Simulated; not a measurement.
Isolated molecules relaxed with PBE0-D4/def2-TZVP; ΔE leaves out vibrations. CBS: MP2 limit from def2 TZ/QZ plus the TZ coupled-cluster correction, frozen cores. DFT in def2-TZVPP. B3LYP here is the variant with VWN-RPA as its local correlation; programs differ in this. HSE06 is defined as in plane-wave codes.

Reaction (isomerisation): `C=C1CC(C#N)C1` → `Cc1cccnc1`

`C=C1CC(C#N)C1`:

Cartesian coordinates in Å:
```
C 1.466 -0.544 -1.653
C 0.592 -0.183 -0.733
C 0.645 0.758 0.447
C -0.565 -0.018 1.041
C -1.649 0.756 1.604
N -2.512 1.384 2.031
C -0.788 -0.666 -0.356
H 1.229 -1.305 -2.388
H 2.450 -0.091 -1.705
H 0.369 1.781 0.178
H 1.555 0.780 1.047
H -0.237 -0.760 1.771
H -1.576 -0.152 -0.911
H -0.980 -1.739 -0.373
```

`Cc1cccnc1`:

Cartesian coordinates in Å:
```
C -1.148 -1.085 1.353
C -0.260 -0.316 0.427
C -0.734 0.242 -0.755
C 0.132 0.944 -1.573
C 1.457 1.069 -1.183
N 1.935 0.547 -0.061
C 1.089 -0.124 0.712
H -1.583 -1.954 0.852
H -1.976 -0.468 1.711
H -0.595 -1.442 2.223
H -1.778 0.126 -1.030
H -0.211 1.389 -2.499
H 2.165 1.614 -1.802
H 1.506 -0.542 1.626
```

Problem. Is it downhill or uphill in electronic energy at CCSD(T)/CBS, and by how much? (An estimate is asked.)

Solution. The program gave: Downhill: ΔE = -154.0 kJ/mol.

Problem. What do these levels give: PBE-D4, r2SCAN-D4, PBE-QIDH, r2SCAN, B3LYP, HSE06, BHLYP, LC-ωPBE, MP2/def2-SVP, HF/def2-TZVPP, CCSD/def2-TZVPP, CCSD(T)/def2-TZVPP? (An estimate is asked.)

Solution. Computed: PBE-D4 -176.7, r2SCAN-D4 -183.1, PBE-QIDH -169.0, r2SCAN -182.3, B3LYP -170.5, HSE06 -175.7, BHLYP -170.9, LC-ωPBE -148.9, MP2/def2-SVP -161.6, HF/def2-TZVPP -143.1, CCSD/def2-TZVPP -138.1, CCSD(T)/def2-TZVPP -147.0 kJ/mol.

Problem. What do rigid-rotor, harmonic-oscillator terms from PBE0-D4/def2-TZVP frequencies (298.15 K, 1 bar) make of the CCSD(T)/CBS value? (Estimate.)

Solution. The calculation gave: ΔZPE = +6.3 kJ/mol, ΔH = -149.2 kJ/mol, ΔS = -9 J/(mol·K), ΔG = -146.4 kJ/mol.

Largest T1 diagnostic among the species: 0.012.

In def2-TZVPP, CCSD(T) changes the Hartree–Fock value by −3.9 kJ/mol (the triples alone add −8.9 kJ/mol) and MP2 changes it by −20.4 kJ/mol. The D4 term adds −6.0 kJ/mol with B3LYP and −2.9 kJ/mol with PBE0; it sums over pairs of atoms, weighted by their polarisabilities, and B3LYP, whose exchange is more repulsive, gets the larger term.

Wall-clock times of runs on species here (14 atoms): LC-wPBE/def2-TZVPP single point (2 runs), 1.9 to 15 s each; CCSD(T)/def2-SVP single point (2 runs), 1.6 to 15 s each; PBE-D4/def2-TZVPP single point (2 runs), 2 to 17 s each; r2SCAN-D4/def2-TZVPP single point (2 runs), 2 to 19 s each; PBE0-D4/def2-TZVP relaxation (2 runs), 11 to 67 s each; PBE0-D4/def2-TZVP vibrational analysis (2 runs), 2.1 to 2.9 min each. They ran on one NVIDIA H100 GPU, with 2 threads of AMD EPYC 7R13. The hosts and some GPUs were shared with other jobs. The program was a development build.
